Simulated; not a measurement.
# One shape, several levels: AlH5S (Al(H2S)H3)

We compute a comparison of 6 runs (UHF/STO-3G, PBE0/STO-3G, UB3LYP/STO-3G, UPBE/STO-3G, CCSDT(Q)/STO-3G, UCCSD(T)/STO-3G) of AlH5S (Al(H2S)H3). 

The results are computed with an electronic-structure code.

44 further runs of the same task are left out: 44 set aside as unsound or not needed.

## (1) Starting point

The species is AlH5S (7 atoms), meant as a singlet with charge 0. As SMILES, `[H][Al]([H])([H])<-[SH2]`. The H5–Al1 distance was set to 1.953 Å, away from the relaxed value.

Bond lengths: Al1–S2 2.471 Å, S2–H3 1.332 Å, S2–H4 1.332 Å, Al1–H6 1.577 Å, Al1–H7 1.563 Å. Angles: Al1–S2–H3 90.6°, Al1–S2–H4 90.1°, S2–Al1–H6 92.1°, S2–Al1–H7 95.6°, H3–S2–H4 92.6°, H6–Al1–H7 118.6°.

## (2) A single-point energy at UHF/STO-3G (run 1)

input.yaml

```yaml
crystal:
  periodic: [false, false, false]
  atoms:
    - {symbol: Al, position_ang: [-0.258286, -0.230665, -0.967328]}
    - {symbol: S, position_ang: [-0.236256, -0.260635, 1.503172]}
    - {symbol: H, position_ang: [0.124514, 1.021435, 1.529542]}
    - {symbol: H, position_ang: [-1.533566, 0.040615, 1.520662]}
    - {symbol: H, position_ang: [1.682150, -0.187190, -1.188640]}
    - {symbol: H, position_ang: [-1.054226, 1.130565, -1.001998]}
    - {symbol: H, position_ang: [-1.052846, -1.566295, -1.129828]}
basis:
  gaussian:
    orbitals: STO-3G
magnetization:
  spin_polarized: true
  initial_magnetization: 0
hamiltonian:
  xc: hf
accuracy: high
```

Launch:

```sh
dft run input.yaml --threads 1 --pin off --max-ram 2610MiB --events-out events.jsonl --progress --plain --runs-dir runs
```

Log:

```text
Warning: RAYON_NUM_THREADS=1 ignored (pool sized by the plan → 1); use --threads N
Functional definition: HF
  name "HF"
  exchange = exact_x
  correlation = 0
408 factors; integrals over basis functions are off by at most 8.7e-9 eV
mean field evaluation 1: about -17277.8943 eV, gradient 1.0e1 eV
mean field evaluation 2: about -17277.9076 eV, gradient 1.0e1 eV
mean field evaluation 4: about -17279.1013 eV, gradient 5.6e-1 eV
mean field evaluation 8: about -17279.1030 eV, gradient 5.5e-5 eV
mean field -17279.10297136 eV, -634.9953220008 hartree, gradient 6.6e-9 eV, S^2 0.000000; 0 other end points of the search recorded, 0 dependent functions left out
reference -17279.10297136 eV, -634.9953220008 hartree; 17, 17 occupied and 6, 6 virtual orbitals, 408 factors
Total energy: -17279.10297136 eV, -634.9953220008 hartree
```

Run time: 0.14 s. Hardware: 1 thread of Arm Neoverse V2, shared host.

## (3) A single-point energy at PBE0/STO-3G (run 2)

Changes to input.yaml since step 2:

```diff
@@ -11,9 +11,4 @@
 basis:
-  gaussian:
-    orbitals: STO-3G
-magnetization:
-  spin_polarized: true
-  initial_magnetization: 0
-hamiltonian:
-  xc: hf
+  gaussian: {orbitals: STO-3G}
+hamiltonian: {xc: {name: PBE0}}
 accuracy: high
```

Launch:

```sh
dft run input.yaml --threads 1 --pin off --max-ram 2610MiB --events-out events.jsonl --progress --plain --runs-dir runs
```

Log:

```text
Warning: RAYON_NUM_THREADS=1 ignored (pool sized by the plan → 1); use --threads N
Functional definition: PBE0
  name "PBE0"
  parameter a = 0.25
  parameter kappa = 0.804
  parameter beta = 0.06672455060314922
  exchange = (1 - a)*pbe_x(kappa = kappa, mu = beta*pi^2/3) + a*exact_x
  correlation = pbe_c(beta = beta)
408 factors; integrals over basis functions are off by at most 8.7e-9 eV
mean field evaluation 1: about -17303.4564 eV, gradient 1.9e1 eV
mean field evaluation 2: about -17304.1155 eV, gradient 1.5e1 eV
mean field evaluation 4: about -17305.0691 eV, gradient 2.2e-1 eV
mean field evaluation 8: about -17305.0088 eV, gradient 5.3e-4 eV
mean field evaluation 16: about -17305.0088 eV, gradient 4.6e-9 eV
mean field -17305.00879617 eV, -635.9473435031 hartree, gradient 8.8e-9 eV, S^2 0.000000; 0 other end points of the search recorded, 0 dependent functions left out
reference -17305.00879774 eV, -635.9473435606 hartree; 17, 17 occupied and 6, 6 virtual orbitals, 408 factors
Total energy: -17305.00879774 eV, -635.9473435606 hartree
```

Run time: 1.2 s. Hardware: 1 thread of Arm Neoverse V2, shared host; peak memory 0.1 GiB.

Run 3 isn't shown in full; the table further down has it.

## (4) A single-point energy at UPBE/STO-3G (run 4)

Changes to input.yaml since step 3:

```diff
@@ -11,4 +11,8 @@
 basis:
-  gaussian: {orbitals: STO-3G}
-hamiltonian: {xc: {name: PBE0}}
+  gaussian:
+    orbitals: STO-3G
+magnetization:
+  spin_polarized: true
+hamiltonian:
+  xc: {name: PBE}
 accuracy: high
```

Launch:

```sh
dft run input.yaml --threads 1 --pin off --max-ram 2610MiB --events-out events.jsonl --progress --plain --runs-dir runs
```

Log:

```text
Warning: RAYON_NUM_THREADS=1 ignored (pool sized by the plan → 1); use --threads N
Functional definition: PBE
  name "PBE"
[... 2 set-up lines as earlier in the session ...]
  exchange = pbe_x(kappa = kappa, mu = beta*pi^2/3)
[... 1 set-up line as earlier in the session ...]
408 factors; integrals over basis functions are off by at most 8.7e-9 eV
mean field evaluation 1: about -17300.0259 eV, gradient 1.7e1 eV
mean field evaluation 2: about -17298.8193 eV, gradient 2.0e1 eV
mean field evaluation 4: about -17302.4990 eV, gradient 6.1e-1 eV
mean field evaluation 8: about -17302.4200 eV, gradient 7.5e-3 eV
mean field evaluation 16: about -17302.4200 eV, gradient 3.5e-8 eV
mean field -17302.42004836 eV, -635.8522087758 hartree, gradient 3.5e-8 eV, S^2 0.000000; 0 other end points of the search recorded, 0 dependent functions left out
reference -17302.42005045 eV, -635.8522088525 hartree; 17, 17 occupied and 6, 6 virtual orbitals, 408 factors
Total energy: -17302.42005045 eV, -635.8522088525 hartree
```

Wall time 2 s (1 thread of Arm Neoverse V2, shared host); peak memory 0.15 GiB.

Run 5 isn't shown in full; the table further down has it.

## (5) The energy at UCCSD(T)/STO-3G (run 6)

molecule.yaml

```yaml
crystal:
  periodic: [false, false, false]
  atoms:
    - {symbol: Al, position_ang: [-0.258286, -0.230665, -0.967328]}
    - {symbol: S, position_ang: [-0.236256, -0.260635, 1.503172]}
    - {symbol: H, position_ang: [0.124514, 1.021435, 1.529542]}
    - {symbol: H, position_ang: [-1.533566, 0.040615, 1.520662]}
    - {symbol: H, position_ang: [1.682150, -0.187190, -1.188640]}
    - {symbol: H, position_ang: [-1.054226, 1.130565, -1.001998]}
    - {symbol: H, position_ang: [-1.052846, -1.566295, -1.129828]}
basis:
  gaussian:
    orbitals: STO-3G
magnetization:
  spin_polarized: true
correlation:
  method: ccsd_t
  frozen_orbitals: {Al: 5, H: 0, S: 5}
accuracy: high
scf:
  omitted_lower_state_checks: [cluster_reference, increment]
```

Launch:

```sh
dft run molecule.yaml --threads 1 --pin off --max-ram 2610MiB --events-out events.jsonl --progress --plain --runs-dir runs
```

Log:

```text
Warning: RAYON_NUM_THREADS=1 ignored (pool sized by the plan → 1); use --threads N
[... 4 set-up lines as earlier in the session ...]
these checks for a lower state are left out or cut short: cluster_reference, increment
408 factors; integrals over basis functions are off by at most 8.7e-9 eV
mean field evaluation 1: about -17277.8943 eV, gradient 1.0e1 eV
mean field evaluation 2: about -17277.9076 eV, gradient 1.0e1 eV
mean field evaluation 4: about -17279.1013 eV, gradient 5.6e-1 eV
mean field evaluation 8: about -17279.1030 eV, gradient 5.5e-5 eV
mean field -17279.10297136 eV, -634.9953220008 hartree, gradient 6.6e-9 eV, S^2 0.000000; 0 other end points of the search recorded, 0 dependent functions left out
10 core orbitals not correlated: weight in the atoms' cores, before any rotation towards them, 0.999 or more for the frozen orbitals, at most 0.000 for the correlated occupied ones
reference -17279.10297136 eV, -634.9953220008 hartree; 7, 7 occupied and 6, 6 virtual orbitals, 408 factors
second order -2.01158075 eV of doubles, -0.00000000 eV of singles
cycle   1  -2.62369511 eV  change   -6.1e-1 eV  update   7.3e-2
cycle   2  -2.98476134 eV  change   -3.6e-1 eV  update   2.9e-2
cycle   3  -2.98562716 eV  change   -8.7e-4 eV  update   3.0e-3
cycle   4  -2.98618174 eV  change   -5.5e-4 eV  update   8.6e-4
cycle   5  -2.98639984 eV  change   -2.2e-4 eV  update   2.2e-4
cycle   6  -2.98630709 eV  change    9.3e-5 eV  update   5.6e-5
cycle   7  -2.98628865 eV  change    1.8e-5 eV  update   2.0e-5
cycle   8  -2.98630315 eV  change   -1.5e-5 eV  update   6.1e-6
cycle   9  -2.98630446 eV  change   -1.3e-6 eV  update   1.8e-6
cycle  10  -2.98630301 eV  change    1.5e-6 eV  update   6.1e-7
cycle  11  -2.98630276 eV  change    2.5e-7 eV  update   1.5e-7
cycle  12  -2.98630275 eV  change    1.1e-8 eV  update   4.4e-8
cycle  13  -2.98630278 eV  change   -2.6e-8 eV  update   2.3e-8
cycle  14  -2.98630256 eV  change    2.1e-7 eV  update   6.8e-8
cycle  15  -2.98630248 eV  change    8.8e-8 eV  update   2.3e-8
cycle  16  -2.98630247 eV  change    1.1e-8 eV  update   5.9e-9
cycle  17  -2.98630247 eV  change   -1.9e-9 eV  update   1.9e-9
cycle  18  -2.98630247 eV  change   -1.3e-9 eV  update  6.0e-10
perturbative correction -0.01920467 eV, -0.0007057587 hartree
Total energy: -17282.10847850 eV, -635.1057723511 hartree
Checks for a lower state left out: cluster_reference, increment
```

Run time: 0.22 s. Hardware: 1 thread of Arm Neoverse V2, shared host.

## (6) The series

| run | level | frozen core orbitals | energy (Eh) | wall time |
| --- | --- | --- | --- | --- |
| 1 | UHF/STO-3G | – | -634.995322 | 0.14 s |
| 2 | PBE0/STO-3G | – | -635.947344 | 1.2 s |
| 3 | UB3LYP/STO-3G | – | -636.216078 | 2.1 s |
| 4 | UPBE/STO-3G | – | -635.852209 | 2 s |
| 5 | CCSDT(Q)/STO-3G | 10 | -635.106034 | 0.26 s |
| 6 | UCCSD(T)/STO-3G | 10 | -635.105772 | 0.22 s |

## (7) What came out

| quantity | value |
| --- | --- |
| run 6: total energy | -635.10577 Eh |
| run 6: correlation energy (10 core orbitals frozen) | -110.5 mEh |
| run 6: (T) correction | -0.71 mEh |
| run 6: T1 diagnostic | 0.009 |

Below the UHF energy at the same shape and in the same basis (STO-3G): CCSDT(Q) -110.7 mEh; UCCSD(T) -110.5 mEh. Totals of different functionals can't be ranked against each other. In runs 1, 2, 3, 4, 5, 6 the basis is minimal, so the values are rough. All runs together took 6 s, the longest 2.1 s.
